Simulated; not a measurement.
# C₇H₈: a spread of methods, bases and states

Method: the settings change from run to run; program: unnamed code, Gaussian basis.

### Step 1. The relaxed structure

The structure was relaxed beforehand with PBE0-D4/def2-TZVP.

SMILES `C=C1C=CC=CC1`, 15 atoms, charge 0, spin multiplicity 1.

Atoms are counted from 1 here; the program's logs count them from 0.

Bond lengths: C1–C2 1.338 Å, C1–H8 1.084 Å, C1–H9 1.084 Å, C2–C3 1.451 Å, C2–C7 1.515 Å, C3–C4 1.341 Å, C3–H10 1.085 Å, C4–C5 1.452 Å, C4–H11 1.084 Å, C5–C6 1.333 Å, C5–H12 1.084 Å, C6–C7 1.494 Å, C6–H13 1.085 Å, C7–H14 1.097 Å, C7–H15 1.097 Å. Angles: C2–C1–H8 121.9°, C2–C1–H9 120.9°, H8–C1–H9 117.2°, C1–C2–C3 120.7°, C1–C2–C7 121.6°, C3–C2–C7 117.7°, C2–C3–C4 122.3°, C2–C3–H10 117.3°, C4–C3–H10 120.4°, C3–C4–C5 121.3°, C3–C4–H11 120.0°, C5–C4–H11 118.7°, C4–C5–C6 120.8°, C4–C5–H12 118.8°, C6–C5–H12 120.4°, C5–C6–C7 122.5°, C5–C6–H13 120.5°, C7–C6–H13 117.1° and more.

As a file:

| atom | x (Å) | y (Å) | z (Å) |
| --- | --- | --- | --- |
| C1 | 0.2794 | -1.8500 | 1.3158 |
| C2 | 0.1587 | -0.7658 | 0.5406 |
| C3 | 1.3078 | -0.2258 | -0.1617 |
| C4 | 1.2197 | 0.8492 | -0.9590 |
| C5 | -0.0439 | 1.5355 | -1.1629 |
| C6 | -1.1539 | 1.1184 | -0.5540 |
| C7 | -1.1701 | -0.0596 | 0.3651 |
| H8 | -0.5667 | -2.2713 | 1.8473 |
| H9 | 1.2362 | -2.3443 | 1.4372 |
| H10 | 2.2583 | -0.7306 | -0.0223 |
| H11 | 2.1021 | 1.2203 | -1.4683 |
| H12 | -0.0702 | 2.3966 | -1.8213 |
| H13 | -2.0947 | 1.6362 | -0.7100 |
| H14 | -1.5416 | 0.2666 | 1.3448 |
| H15 | -1.9210 | -0.7754 | 0.0087 |

### Step 2. B3LYP5/aug-cc-pVDZ

in.yaml

```yaml
crystal:
  periodic: [false, false, false]
  atoms:
    - {symbol: C, position_ang: [0.279374, -1.850009, 1.315786]}
    - {symbol: C, position_ang: [0.158669, -0.765764, 0.540603]}
    - {symbol: C, position_ang: [1.307809, -0.225841, -0.161743]}
    - {symbol: C, position_ang: [1.219681, 0.849248, -0.958982]}
    - {symbol: C, position_ang: [-0.043850, 1.535542, -1.162869]}
    - {symbol: C, position_ang: [-1.153850, 1.118421, -0.554008]}
    - {symbol: C, position_ang: [-1.170061, -0.059552, 0.365056]}
    - {symbol: H, position_ang: [-0.566718, -2.271339, 1.847278]}
    - {symbol: H, position_ang: [1.236241, -2.344346, 1.437214]}
    - {symbol: H, position_ang: [2.258291, -0.730624, -0.022323]}
    - {symbol: H, position_ang: [2.102079, 1.220261, -1.468267]}
    - {symbol: H, position_ang: [-0.070238, 2.396596, -1.821278]}
    - {symbol: H, position_ang: [-2.094726, 1.636164, -0.709951]}
    - {symbol: H, position_ang: [-1.541646, 0.266621, 1.344824]}
    - {symbol: H, position_ang: [-1.921048, -0.775359, 0.008680]}
basis:
  gaussian: {orbitals: aug-cc-pVDZ}
hamiltonian: {xc: {name: B3LYP5}}
output: {forces: true}
```

Launch:

```bash
$ dft run in.yaml --threads 2 --pin off --events-out ev --progress --plain --max-ram 32768MiB --backend cpu
```

Q: Estimate wall time and peak memory on 2 threads of AMD EPYC 7R13, shared host.

About 16 s, with a peak of 0.96 GiB.
